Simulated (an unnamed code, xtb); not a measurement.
# Isomers of C3O2 in order of energy

3 gas-phase structures of C3O2, found in a search over its isomers (lower ones may exist). Each was relaxed with GFN2-xTB:

A. `O=C=C1[C]O1`, a singlet
B. `O=C1[C]C1=O`, a triplet
C. `O=C=C=C=O`, a singlet

Question: Make a reasoned guess at their ranking by r2SCAN-D4/def2-SVP single-point energy.

Answer: Calculated order at r2SCAN-D4/def2-SVP: C (0.000), B (4.291), A (4.497) eV.

Energies above the lowest of each column, in eV; the last columns are at PBE0-D3(BJ)/pcseg-1 geometries and were run for some of them only (a dash: not run or not comparable):

```
structure  GFN2-xTB  HF/STO-3G  r2SCAN-D4/def2-SVP  PBE0-D3(BJ)/pcseg-1
        C     0.000      0.000               0.000                0.000
        B         –      2.580               4.291                4.142
        A     3.913      3.144               4.497                    –
```

Every level run on C puts it lowest or level with the lowest. Frequencies (PBE0-D3(BJ)/pcseg-1) were run for B, C alone. GFN2-xTB has no spin polarisation and isn't compared across spin states. Open shells are spin-unrestricted, some with notable spin contamination.

Programs: unnamed code, xtb 6.7.1.

Wall times with 5 atoms in the input: unnamed code (11 runs), 1.1 s to 2.3 min each. They ran on one thread of AMD EPYC (Zen 3). The hosts were shared, and the unnamed code was a development build.
